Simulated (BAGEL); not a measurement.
# [CHO2]− (formate(1-)): RI-MP2/cc-pVTZ (density fitting with cc-pvqz-jkfit)

What is the energy change on altering one bond length of [CHO2]− (formate(1-)) at RI-MP2/cc-pVTZ (density fitting with cc-pvqz-jkfit)? 

Program for the calculation: BAGEL 1.2.2.

2 further runs of the same task are left out: 2 set aside as unsound or not needed.

## 1. The molecule

The species is [CHO2]− (4 atoms), meant as a singlet with charge -1. SMILES: `O=C[O-]`. Geometry: relaxed at PBE0-D4/def2-TZVPD.

Bond lengths: O1–C2 1.246 Å, C2–O3 1.246 Å, C2–H4 1.139 Å. Angles: O1–C2–O3 130.4°, O1–C2–H4 114.8°, O3–C2–H4 114.8°.

## 2. A single-point energy at RI-MP2/cc-pVTZ (density fitting with cc-pvqz-jkfit)

Input file calc.json:

```json
{ "bagel": [

{
  "title": "molecule",
  "basis": "cc-pvtz.json",
  "df_basis": "cc-pvqz-jkfit",
  "angstrom": true,
  "geometry": [
    { "atom": "O", "xyz": [      -1.183780,       0.021190,       0.418310 ] },
    { "atom": "C", "xyz": [      -0.008510,      -0.020630,       0.007780 ] },
    { "atom": "O", "xyz": [       0.790720,      -0.973690,      -0.058790 ] },
    { "atom": "H", "xyz": [       0.401570,       0.973130,      -0.367300 ] }
  ]
},

{
  "title": "hf",
  "charge": -1
},

{
  "title": "mp2",
  "charge": -1,
  "ncore": 3
}

]}
```

The basis set cc-pVTZ is read from a file made from the Basis Set Exchange's data (not shown).

The run is started by

```
$ BAGEL_NUM_THREADS=1 BAGEL calc.json > calc.out
```

The log of the run:

```text
* using 1 threads per process

  ===============================================================
  ===============================================================

  *** Geometry ***

  { "atom" : "O", "xyz" : [     -2.237020,      0.040043,      0.790491 ] },
  { "atom" : "C", "xyz" : [     -0.016082,     -0.038985,      0.014702 ] },
  { "atom" : "O", "xyz" : [      1.494244,     -1.840007,     -0.111097 ] },
  { "atom" : "H", "xyz" : [      0.758857,      1.838949,     -0.694096 ] },

  Number of auxiliary basis functions:      369

  Since a DF basis is specified, we compute 2- and 3-index integrals:
    o Being stored without compression. Storage requirement is 0.032 GB

  Number of basis functions:      104
  Number of electrons      :       23

    * METHOD: MOLECULE                             0.12

  *** RHF ***

  === Nuclear Repulsion ===
    62.7600278489

      * DIIS with orbital gradients will be used.

  === RHF iteration (cc-pvtz.json) ===
      0       -187.99662468          0.02231373           0.03
      1       -188.14855279          0.01724841           0.03
      2       -188.26249964          0.00160173           0.03
      3       -188.26360195          0.00056470           0.03
      4       -188.26371887          0.00009033           0.03
      5       -188.26372618          0.00002909           0.03
      6       -188.26372700          0.00000800           0.03
      7       -188.26372706          0.00000194           0.03
      8       -188.26372706          0.00000061           0.03
      9       -188.26372706          0.00000027           0.03
     10       -188.26372706          0.00000007           0.03
     11       -188.26372706          0.00000002           0.03
     12       -188.26372706          0.00000001           0.03
    * SCF iteration converged.

    * Permanent dipole moment:
           (   -0.230038,    -0.557396,     0.210402) a.u.

    * METHOD: HF                                   0.50

  *** RHF ***

  === Nuclear Repulsion ===
    62.7600278489

      * DIIS with orbital gradients will be used.

  === RHF iteration (cc-pvtz.json) ===
      0       -188.26372706          0.00000000           0.03
    * SCF iteration converged.

    * Permanent dipole moment:
           (   -0.230038,    -0.557396,     0.210402) a.u.

  === DF-MP2 calculation ===

    * freezing 3 orbitals
    * 3-index integral transformation done
    * assembly done

      MP2 correlation energy:   -0.6365356465      0.03

      MP2 total energy:       -188.9002627056

    * METHOD: MP2                                  0.10

  ===============================================================
```

Run time: 0.88 s. Hardware: 1 thread of Arm Neoverse V2, shared host; peak memory 0.093 GiB.

## 3. The distorted shape

Input file mp2.json:

```json
{ "bagel": [

{
  "title": "molecule",
  "basis": "cc-pvtz.json",
  "df_basis": "cc-pvqz-jkfit",
  "angstrom": true,
  "geometry": [
    { "atom": "O", "xyz": [   -1.360117,    0.027465,    0.479906 ] },
    { "atom": "C", "xyz": [   -0.008510,   -0.020630,    0.007780 ] },
    { "atom": "O", "xyz": [    0.790720,   -0.973690,   -0.058790 ] },
    { "atom": "H", "xyz": [    0.401570,    0.973130,   -0.367300 ] }
  ]
},
{
  "title": "hf",
  "charge": -1
},
{
  "title": "mp2",
  "charge": -1,
  "ncore": 3
}

]}
```

The basis set cc-pVTZ is read from a file made from the Basis Set Exchange's data (not shown).

The run is started by

```
$ BAGEL_NUM_THREADS=1 BAGEL mp2.json > mp2.out
```

The log of the run:

```text
* using 1 threads per process

  ===============================================================
  ===============================================================

  *** Geometry ***

  { "atom" : "O", "xyz" : [     -2.570249,      0.051901,      0.906891 ] },
  { "atom" : "C", "xyz" : [     -0.016082,     -0.038985,      0.014702 ] },
  { "atom" : "O", "xyz" : [      1.494244,     -1.840007,     -0.111097 ] },
  { "atom" : "H", "xyz" : [      0.758857,      1.838949,     -0.694096 ] },

  Number of auxiliary basis functions:      369

  Since a DF basis is specified, we compute 2- and 3-index integrals:
    o Being stored without compression. Storage requirement is 0.032 GB

  Number of basis functions:      104
  Number of electrons      :       23

    * METHOD: MOLECULE                             0.14

  *** RHF ***

  === Nuclear Repulsion ===
    58.8899049808

      * DIIS with orbital gradients will be used.

  === RHF iteration (cc-pvtz.json) ===
      0       -187.92159207          0.02423504           0.04
      1       -188.04670847          0.02158464           0.04
      2       -188.22206875          0.00209229           0.04
      3       -188.22382953          0.00115652           0.04
      4       -188.22448646          0.00034495           0.04
      5       -188.22455657          0.00011640           0.04
      6       -188.22457374          0.00006209           0.04
      7       -188.22457960          0.00001445           0.04
      8       -188.22457993          0.00000557           0.04
      9       -188.22457998          0.00000269           0.04
     10       -188.22457998          0.00000075           0.04
     11       -188.22457998          0.00000018           0.04
     12       -188.22457998          0.00000006           0.04
     13       -188.22457998          0.00000003           0.04
     14       -188.22457998          0.00000002           0.04
     15       -188.22457998          0.00000001           0.04
    * SCF iteration converged.

    * Permanent dipole moment:
           (   -0.702293,    -0.491660,     0.364111) a.u.

    * METHOD: HF                                   0.69

  *** RHF ***

  === Nuclear Repulsion ===
    58.8899049808

      * DIIS with orbital gradients will be used.

  === RHF iteration (cc-pvtz.json) ===
      0       -188.22457998          0.00000000           0.04
    * SCF iteration converged.

    * Permanent dipole moment:
           (   -0.702293,    -0.491660,     0.364111) a.u.

  === DF-MP2 calculation ===

    * freezing 3 orbitals
    * 3-index integral transformation done
    * assembly done

      MP2 correlation energy:   -0.6493991707      0.04

      MP2 total energy:       -188.8739791526

    * METHOD: MP2                                  0.12

  ===============================================================
```

Run time: 1.1 s. Hardware: 1 thread of Arm Neoverse V2, shared host; peak memory 0.092 GiB.

## 4. Summary of results

Level: RI-MP2/cc-pVTZ (density fitting with cc-pvqz-jkfit), 3 core orbitals frozen.

```
                                                         quantity          value
                                        first shape: total energy  -188.90026 Eh
         first shape: correlation energy (3 core orbitals frozen)     -636.5 mEh
                                    distorted shape: total energy  -188.87398 Eh
     distorted shape: correlation energy (3 core orbitals frozen)     -649.4 mEh
energy change with the O1–C2 bond stretched from 1.246 to 1.433 Å       0.715 eV
```

**Reading.** With the O1–C2 bond stretched from 1.246 to 1.433 Å the energy rises by 0.72 eV (69.0 kJ/mol). The first shape isn't relaxed at this level, so the change isn't measured from a minimum.
